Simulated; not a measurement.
Z-matrix (Å, degrees):
```
C
C 1 1.506
H 1 1.089 2 110.0
H 1 1.090 2 110.4 3 -120.5
H 1 1.092 2 109.0 3 119.7
C 2 1.506 1 114.9 3 -178.9
F 2 1.372 1 108.5 3 -57.4
Cl 2 1.802 1 109.1 3 58.3
H 6 1.089 2 110.0 1 178.9
H 6 1.090 2 110.4 1 -60.6
H 6 1.092 2 109.0 1 59.3
```

Total charge 0; spin multiplicity 1.

**Question.** List the PBE0/def2-TZVPP orbital energies in eV (the Gaussian-basis code of the program). (An estimate is asked.)

**Answer.** Computed: Occupied: -2767.26, -674.11, -282.23, -278.46, -278.46, -259.10, -197.43, -197.21, -197.21, -34.12, -24.28, -21.59, -20.28, -16.98, -14.41, -14.03, -13.88, -12.07, -11.84, -11.61, -11.05, -10.20, -10.08, -8.86, -8.59. Lowest empty: 0.72, 1.22, 2.33, 2.46, 2.88, 3.62, 3.65, 3.87.
